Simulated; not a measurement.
Calculated with an electronic-structure code (gas phase, PBE0-D4/def2-TZVP geometries, no zero-point term in ΔE). CBS: MP2 limit from def2 TZ/QZ plus the TZ coupled-cluster correction, frozen cores. This one scheme is used for every species. DFT in def2-TZVPP. Each species was taken in one conformer, which may not be the lowest.

Consider the formal hydrolysis of a C–N bond: `NC(N)(F)S` + H₂O → `NC(O)(F)S` + NH₃.

`NC(N)(F)S`:

Cartesian coordinates in Å:
```
N -1.183 -0.345 -0.347
C 0.193 -0.128 -0.156
N 0.462 0.308 1.154
F 0.931 -1.316 -0.447
S 0.870 1.023 -1.399
H -1.560 -0.989 0.338
H -1.363 -0.695 -1.278
H 0.092 -0.334 1.846
H 1.455 0.425 1.294
H 0.102 2.051 -1.005
```

H₂O:

Z-matrix (Å, degrees):
```
O
H 1 0.960
H 1 0.960 2 105.1
```

`NC(O)(F)S`:

Z-matrix (Å, degrees):
```
C
O 1 1.366
F 1 1.377 2 109.6
N 1 1.421 2 111.1 3 116.8
S 1 1.826 2 108.6 3 -118.5
H 2 0.967 1 106.3 3 -69.9
H 4 1.011 1 110.9 2 65.6
H 4 1.011 1 111.5 2 -171.4
H 5 1.343 1 95.6 2 51.2
```

NH₃:

Z-matrix (Å, degrees):
```
N
H 1 1.013
H 1 1.013 2 107.1
H 1 1.013 2 107.1 3 -114.5
```

Q: Is it downhill or uphill in electronic energy at CCSD(T)/CBS, and by how much? (An estimate is asked.)

A: Computed: Uphill: ΔE = +5.3 kJ/mol.

Q: What do these levels give: revPBE-D4, r2SCANh-D4, BHLYP-D4, PBE, HF/def2-SVP, HF/CBS(def2)? (Estimate.)

A: The calculation gave: revPBE-D4 4.4, r2SCANh-D4 -1.4, BHLYP-D4 0.4, PBE -0.7, HF/def2-SVP -7.0, HF/CBS(def2) -6.0 kJ/mol.

Largest T1 diagnostic among the species: 0.012.

Leaving LDA and LC-ωPBE aside and taking each functional with its dispersion term where it has one, the values, not all of them listed here, spread over 8.2 kJ/mol, from B97M-V to revPBE-D4. In def2-TZVPP, CCSD(T) changes the Hartree–Fock value by +8.4 kJ/mol (the triples alone add +0.7 kJ/mol) and MP2 changes it by +12.7 kJ/mol. The D4 term adds +3.4 kJ/mol with B3LYP and +1.8 kJ/mol with PBE0; it sums over pairs of atoms, weighted by their polarisabilities, and B3LYP, whose exchange is more repulsive, gets the larger term.

B3LYP here is the variant with VWN-RPA as its local correlation; programs differ in this.

Wall-clock times of runs on species here (3 to 10 atoms): revPBE-D4/def2-TZVPP single point (4 runs), 0.2 to 1.5 s each; PBE-D4/def2-TZVPP single point (4 runs), 0.25 to 1.8 s each; CCSD(T)/def2-SVP single point (4 runs), 0.15 to 4.3 s each; r2SCANh-D4/def2-TZVPP single point (4 runs), 0.4 to 3.2 s each; PBE0-D4/def2-TZVP relaxation (4 runs), 0.8 to 19 s each; PBE0-D4/def2-TZVP vibrational analysis (4 runs), 0.8 s to 1.8 min each. They ran on 2 to 4 threads of various AMD EPYC and Intel Xeon processors (where recorded). Some hosts were shared, so the times are rough. The program was a development build.
